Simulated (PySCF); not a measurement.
Isomers of [C4H7O]- (charge -1). Computed with PBE0-D3(BJ)/def2-SVP geometry optimisation, gas phase (PySCF 2.14.0). Energies are electronic, without zero-point or thermal terms, for one conformer each. No frequencies were run at this level. Point groups hold within 0.08 Å.

Question: Rank from lowest to highest electronic energy at this level (kcal/mol).
A. `[CH2:1]=[C:2]([O-:3])[CH2:4][CH3:5]` (charge -1) with C1–C2–C4–C5 -131°
B. `[CH2:1]=[CH:2][C@H:3]([CH3:4])[O-:5]` (charge -1) with C1–C2–C3–C4 -117°

Answer: A (0.0), B (29.5).

| SMILES | E (Eh) | E rel (kcal/mol) | dipole about centre of mass (D) | point group | A, B, C (MHz) |
| --- | --- | --- | --- | --- | --- |
| C=C([O-])CC | -231.41760 | 0.0 | 3.83 | C1 | 8759, 3974, 3044 |
| C=C[C@H](C)[O-] | -231.37060 | 29.5 | 3.33 | C1 | 8604, 3680, 2901 |

How do the relative energies change in single points at PBE0/pcSseg-1 (no added dispersion term) on the same geometries?

```json
{"SMILES": "C=C([O-])CC", "PBE0-D3(BJ)/def2-SVP (kcal/mol)": "0.0", "PBE0/pcSseg-1 (kcal/mol)": "0.0", "shift": "0.0"}
{"SMILES": "C=C[C@H](C)[O-]", "PBE0-D3(BJ)/def2-SVP (kcal/mol)": "29.5", "PBE0/pcSseg-1 (kcal/mol)": "27.7", "shift": "-1.8"}
```

Each column counts from its own lowest isomer. The order is unchanged; the largest shift is 1.8 kcal/mol.

Wall time of the runs with 12 atoms in the input: PBE0/pcSseg-1 NMR shielding (2 runs), 7.5 to 12 s each; PBE0-D3(BJ)/def2-SVP geometry optimisation (2 runs), 20 to 40 s each. They ran on one thread (processor not recorded). This isn't a like-for-like benchmark.
